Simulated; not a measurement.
Consider the isomerisation: `CC1(F)CC1` → `FCC1CC1`.

Computed with an electronic-structure code on PBE0-D4/def2-TZVP structures; ΔE is electronic, products minus reactants. CBS: MP2 limit from def2 TZ/QZ plus the TZ coupled-cluster correction, frozen cores. DFT in def2-TZVPP. Each species was taken in one conformer, which may not be the lowest.

```json
{"level": "BLYP-D4", "ΔE (kJ/mol)": "10.0", "difference from CCSD(T)/CBS": "1.8"}
{"level": "r2SCAN-D4", "ΔE (kJ/mol)": "12.7", "difference from CCSD(T)/CBS": "4.5"}
{"level": "ωB97M-V", "ΔE (kJ/mol)": "11.2", "difference from CCSD(T)/CBS": "3.0"}
{"level": "r2SCAN0", "ΔE (kJ/mol)": "11.4", "difference from CCSD(T)/CBS": "3.2"}
{"level": "CAM-B3LYP", "ΔE (kJ/mol)": "10.7", "difference from CCSD(T)/CBS": "2.5"}
{"level": "RPA@PBE/def2-TZVPP", "ΔE (kJ/mol)": "6.6", "difference from CCSD(T)/CBS": "-1.6"}
{"level": "CCSD(T)/def2-SVP", "ΔE (kJ/mol)": "13.2", "difference from CCSD(T)/CBS": "5.0"}
{"level": "HF/def2-TZVPP", "ΔE (kJ/mol)": "6.3", "difference from CCSD(T)/CBS": "-1.9"}
{"level": "HF/def2-QZVPP", "ΔE (kJ/mol)": "6.2", "difference from CCSD(T)/CBS": "-2.0"}
{"level": "MP2/def2-QZVPP", "ΔE (kJ/mol)": "6.8", "difference from CCSD(T)/CBS": "-1.4"}
{"level": "CCSD(T)/CBS", "ΔE (kJ/mol)": "8.2", "difference from CCSD(T)/CBS": "0"}
```

Largest T1 diagnostic among the species: 0.010.

Leaving LDA and LC-ωPBE aside and taking each functional with its dispersion term where it has one, the values, not all of them listed here, spread over 4.9 kJ/mol, from B2PLYP to B97M-V. LDA lies +4.9 kJ/mol from PBE without D4. At CCSD(T), def2-SVP lies +5.0 kJ/mol from the extrapolated value and def2-TZVPP −0.1 kJ/mol.

CCSD(T)/CBS has its own doubt, a few kJ/mol and more with outer-core shells, so smaller differences from it don't rank the levels.

Wall times of runs on species here (12 atoms): BLYP-D4/def2-TZVPP single point (2 runs), 0.75 to 1.9 s each; PBE0-D4/def2-TZVPP single point (2 runs), 0.9 to 2.6 s each; CCSD(T)/def2-SVP single point (2 runs), 1.6 to 5.5 s each; wB97M-V/def2-TZVPP single point (2 runs), 3 to 9.5 s each; MP2/def2-QZVPP single point (2 runs), 9 to 23 s each; CCSD(T)/def2-TZVPP single point (2 runs), 46 s to 2.9 min each. They ran on 4 threads of AMD EPYC 9R45 or Arm Neoverse V1 (where recorded). Some hosts were shared, and the program was a development build.
